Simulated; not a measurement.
Someone proposes this structure and relaxes it. Hydrogen sulfide, multiplicity 3.

```xyz
3

S     -0.0697     0.6288     0.0148
H     -0.9454    -0.3951    -0.0407
H      1.0151    -0.2337     0.0259
```
Charge 0, spin multiplicity 3.

Problem. Describe the outcome of relaxing it with B3LYP (VWN5)/def2-TZVP, unrestricted as run.

Solution. After 13 energy evaluations the energy has fallen by 31.1 kcal/mol and it ends as a complex of HS + H (closest contact S1···H3 2.6 Å), SMILES [H].[SH]. Against the intended bonding: No longer counted as bonds: S1–H3 (1.39 → 2.61 Å). The end point (Cs): minimum.

Final geometry:
```xyz
3

S     -0.5026     0.8932     0.0082
H     -1.1379    -0.2942    -0.0441
H      1.6405    -0.5990     0.0359
```

At this level the state lies 92.7 kcal/mol above the end found at multiplicity 1. At the end point <S²> = 2.01. Which piece holds the spin is not read from the run. Bonds are judged by distance (1.2 times the sum of covalent radii, 1.32 for bridging hydrogen, 1.5 where pieces are held stiffly; atoms across a flat four-ring of two O, N, S or halogen bridges, and doubly bridged s-block atoms, are not joined).
